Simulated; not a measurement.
Debugging a single point from an input written key by key of C₃H₂FN₂ (charge -1), SMILES Fc1cn[n-]c1 (the Python package of the program (0.2.0)).

`input.yaml`
```yaml
crystal:
  periodic: [false, false, false]
  atoms:
    - { symbol: F, position_ang: [1.9566, 0.1427, -0.6274] }
    - { symbol: C, position_ang: [0.6872, 0.0501, -0.2204] }
    - { symbol: C, position_ang: [-0.0346, -1.0682, 0.0619] }
    - { symbol: "N", position_ang: [-1.2918, -0.7747, 0.4466] }
    - { symbol: "N", position_ang: [-1.4001, 0.5785, 0.4165] }
    - { symbol: C, position_ang: [-0.2042, 1.0507, 0.0147] }
    - { symbol: H, position_ang: [0.3115, -2.0895, 0.0008] }
    - { symbol: H, position_ang: [-0.0247, 2.1104, -0.0927] }
total_charge: -1
basis:
  gaussian: { orbitals: def2-SVP }
hamiltonian:
  xc: pbe
```

Script `c3h2fn2.py`:
```python
# -*- coding: utf-8 -*-
"""Run C3H2FN2(-) from an input written out key by key."""

import dft as az


def main():
    session = az.Session.from_deck("input.yaml")
    rep = session.plan(threads=1).execute().report

    print("reference energy %16.6f eV" % rep["reference_energy_ev"])
    print("total energy     %16.6f eV" % rep["energy"])
    print("occupied orbitals outside the frozen core (up, down):", rep["n_occupied"], " frozen:", rep["n_frozen"], " virtual:", rep["n_virtual"])
    symbols = ["F", "C", "C", "N", "N", "C", "H", "H"]


if __name__ == "__main__":
    main()
```

```console
$ python c3h2fn2.py
reference energy     -8823.175408 eV
Traceback (most recent call last):
  File "c3h2fn2.py", line 18, in <module>
    main()
    ~~~~^^
  File "c3h2fn2.py", line 12, in main
    print("total energy     %16.6f eV" % rep["energy"])
                                         ~~~^^^^^^^^^^
KeyError: 'energy'
```

Why does it end like this?

The fault: the report has no such key (the free energy stands under free_energy_ev). Mended:

```diff
--- before
+++ after
@@ -11,3 +11,3 @@
     print("reference energy %16.6f eV" % rep["reference_energy_ev"])
-    print("total energy     %16.6f eV" % rep["energy"])
+    print("total energy     %16.6f eV" % rep["free_energy_ev"])
     print("occupied orbitals outside the frozen core (up, down):", rep["n_occupied"], " frozen:", rep["n_frozen"], " virtual:", rep["n_virtual"])
```

With that change:

Running `python c3h2fn2.py` prints:
```text
reference energy     -8823.175408 eV
total energy         -8823.175408 eV
occupied orbitals outside the frozen core (up, down): [22, 22]  frozen: 0  virtual: [72, 72]
```

Reading the output:
- Total energies depend on the basis set; only differences at equal settings carry meaning.
- The geometry is a force-field or estimated start, not a minimum of this method, and the basis set is short of its limit.
- Anions want diffuse functions, which this basis lacks.
- It ran for 2.3 s on 1 thread of Arm Neoverse V1, with other jobs on the host, peak memory 0.16 GiB.

(A comment or docstring line of the script was reworded after the run, the code is as it ran; lines on the test bed's own set-up are left out of the output.)
